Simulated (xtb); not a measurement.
**CH4BN− (SMILES [BH2-]N=C): GFN0-xTB**

Aim: the vertical doublet–quartet gap of CH4BN− at GFN0-xTB, from 2 runs. 

Program for the calculation: xtb 6.7.1.

5 further runs of the same task are left out: 5 set aside as unsound or not needed.

### Step 1. Starting point

CH4BN− has 7 atoms, charge -1, and is taken as a doublet. SMILES: `[BH2-]N=C`. The shape is that of a GFN2-xTB optimisation.

Bond lengths: B1–N2 1.382 Å, N2–C3 1.318 Å, B1–H4 1.209 Å, B1–H5 1.229 Å, C3–H6 1.094 Å, C3–H7 1.107 Å. Angles: B1–N2–C3 128.2°, N2–B1–H4 118.6°, N2–B1–H5 125.5°, N2–C3–H6 119.5°, N2–C3–H7 125.4°, H4–B1–H5 115.9°, H6–C3–H7 115.1°.

### Step 2. Energy and forces at GFN0-xTB

Input file .CHRG:

```
-1
```

Input file .UHF:

```
1
```

Input file geom.xyz:

```xyz
7

B     -1.01109000     0.21589000    -0.61701000
N     -0.09710000    -0.63842000    -0.02946000
C      1.00276000    -0.32931000     0.62702000
H     -2.02939000    -0.25017000    -1.07360000
H     -0.87301000     1.43110000    -0.74234000
H      1.69981000    -1.12222000     0.91386000
H      1.30801000     0.69313000     0.92153000
```

Started as:

```
$ xtb geom.xyz --gfn 0 --json --grad > xtb.out
```

Log:

```text
* xtb version 6.7.1
[...]
          :  # basis functions                  20          :
[...]
          :  # electrons                        17          :
[...]
 Zeroth order Hamiltonian       ...        0 min,  0.000 sec ( 13.666%)
[...]
         ::                     SUMMARY                     ::
         :::::::::::::::::::::::::::::::::::::::::::::::::::::
         :: total energy             -10.021700913525 Eh    ::
         :: gradient norm              0.067426402943 Eh/a0 ::
         :: HOMO-LUMO gap              3.178922575279 eV    ::
         ::.................................................::
         :: H0 energy                 -8.948379020942 Eh    ::
         :: repulsion energy           0.109787862756 Eh    ::
         :: electrostat energy        -1.159044113342 Eh    ::
         :: -> Gsolv                   0.000000000000 Eh    ::
         ::    -> Gsasa                0.000000000000 Eh    ::
         ::    -> Gshift               0.000000000000 Eh    ::
         :: dispersion energy         -0.001381461683 Eh    ::
         :: short-range corr.         -0.022684180313 Eh    ::
         :: add. restraining           0.000000000000 Eh    ::
         :: total charge              -1.000000000000 e     ::
         :::::::::::::::::::::::::::::::::::::::::::::::::::::
[...]
         9        1.0000           -0.3246135              -8.8332 (HOMO)
        10                         -0.2077903              -5.6543 (LUMO)
[...]
     #   Z          covCN         q      C6AA      α(0)
     1   5 B        2.686     0.032    35.854     9.794
     2   7 N        1.751    -0.826    46.537    10.134
     3   6 C        2.772     0.071    27.871     8.619
     4   1 H        0.922    -0.068     4.552     3.337
     5   1 H        0.909    -0.078     4.858     3.448
     6   1 H        0.924    -0.063     4.421     3.288
     7   1 H        0.922    -0.068     4.563     3.340
[...]
     #   Z sym  total        # sym  WBO       # sym  WBO       # sym  WBO
 ---------------------------------------------------------------------------
     1   5 B    3.145 --     2 N    1.214     4 H    0.889     5 H    0.874
                             3 C    0.153
     2   7 N    2.672 --     3 C    1.411     1 B    1.214
     3   6 C    3.517 --     2 N    1.411     6 H    0.977     7 H    0.966
                             1 B    0.153
     4   1 H    0.899 --     1 B    0.889
     5   1 H    0.881 --     1 B    0.874
     6   1 H    1.004 --     3 C    0.977
     7   1 H    0.986 --     3 C    0.966
 ---------------------------------------------------------------------------
[...]
          | TOTAL ENERGY              -10.021700913525 Eh   |
          | GRADIENT NORM               0.067426402943 Eh/α |
          | HOMO-LUMO GAP               3.178922575279 eV   |
           -------------------------------------------------
[...]
```

Standard error:

```text
normal termination of xtb
```

Run time: 0.025 s. Hardware: 1 thread of Intel Xeon Platinum 8375C at 2.90GHz (Ice Lake), shared host.

### Step 3. The quartet at the same level

Input file detailed.inp:

```
$chrg -1
$spin 3
$end
```

geom.xyz is that of step 2.

Started as:

```
$ xtb geom.xyz --gfn0 --json --grad --input detailed.inp -P 1 | tee xtb.out
```

Log:

```text
* xtb version 6.7.1
[...]
[WARNING] Please study the warnings concerning your input carefully
-1- prog_main_parseArguments: The use of '--gfn0' is discouraged, please use '--gfn 0' next time
########################################################################
[...]
          :  # basis functions                  20          :
[...]
          :  # electrons                        17          :
[...]
 Zeroth order Hamiltonian       ...        0 min,  0.000 sec ( 12.034%)
[...]
         ::                     SUMMARY                     ::
         :::::::::::::::::::::::::::::::::::::::::::::::::::::
         :: total energy              -9.800537230850 Eh    ::
         :: gradient norm              0.127560521021 Eh/a0 ::
         :: HOMO-LUMO gap              2.079209534383 eV    ::
         ::.................................................::
         :: H0 energy                 -8.727215338267 Eh    ::
         :: repulsion energy           0.109787862756 Eh    ::
         :: electrostat energy        -1.159044113342 Eh    ::
         :: -> Gsolv                   0.000000000000 Eh    ::
         ::    -> Gsasa                0.000000000000 Eh    ::
         ::    -> Gshift               0.000000000000 Eh    ::
         :: dispersion energy         -0.001381461683 Eh    ::
         :: short-range corr.         -0.022684180313 Eh    ::
         :: add. restraining           0.000000000000 Eh    ::
         :: total charge              -1.000000000000 e     ::
         :::::::::::::::::::::::::::::::::::::::::::::::::::::
[...]
        10        1.0000           -0.2077903              -5.6543 (HOMO)
        11                         -0.1313807              -3.5751 (LUMO)
[...]
     #   Z          covCN         q      C6AA      α(0)
     1   5 B        2.686     0.032    35.854     9.794
     2   7 N        1.751    -0.826    46.537    10.134
     3   6 C        2.772     0.071    27.871     8.619
     4   1 H        0.922    -0.068     4.552     3.337
     5   1 H        0.909    -0.078     4.858     3.448
     6   1 H        0.924    -0.063     4.421     3.288
     7   1 H        0.922    -0.068     4.563     3.340
[...]
     #   Z sym  total        # sym  WBO       # sym  WBO       # sym  WBO
 ---------------------------------------------------------------------------
     1   5 B    2.696 --     2 N    0.939     4 H    0.867     5 H    0.823
     2   7 N    2.587 --     3 C    1.451     1 B    0.939
     3   6 C    3.363 --     2 N    1.451     6 H    0.939     7 H    0.908
     4   1 H    0.911 --     1 B    0.867
     5   1 H    0.925 --     1 B    0.823
     6   1 H    0.996 --     3 C    0.939
     7   1 H    0.980 --     3 C    0.908
 ---------------------------------------------------------------------------
[...]
          | TOTAL ENERGY               -9.800537230850 Eh   |
          | GRADIENT NORM               0.127560521021 Eh/α |
          | HOMO-LUMO GAP               2.079209534383 eV   |
           -------------------------------------------------
[...]
```

Standard error:

```text
normal termination of xtb
```

Run time: 0.025 s. Hardware: 1 thread of Intel Xeon Platinum 8375C at 2.90GHz (Ice Lake), shared host.

### Step 4. Outcome

At GFN0-xTB:

```
                                        quantity         value
                           doublet: total energy  -10.02170 Eh
            doublet: HOMO energy (partly filled)      -8.83 eV
                            doublet: LUMO energy      -5.65 eV
                      doublet: dispersion energy  -3.63 kJ/mol
               doublet: largest force on an atom    2.646 eV/Å
         doublet: mean polarisability (D4 model)    42.0 bohr³
                           quartet: total energy   -9.80054 Eh
            quartet: HOMO energy (partly filled)      -5.65 eV
                            quartet: LUMO energy      -3.58 eV
                      quartet: dispersion energy  -3.63 kJ/mol
               quartet: largest force on an atom    5.083 eV/Å
         quartet: mean polarisability (D4 model)    42.0 bohr³
vertical energy of the quartet above the doublet      6.018 eV
```

**Reading.** The method runs without spin polarisation, so open shells lack the exchange term that lowers high spin: such gaps come out too high and can have the wrong sign. The largest force (doublet) is 2.65 eV/Å: the shape isn't a stationary point for this species at this level. At this shape the quartet lies 6.02 eV (581 kJ/mol) above the doublet. For an anion a state so high probably lies above electron detachment.
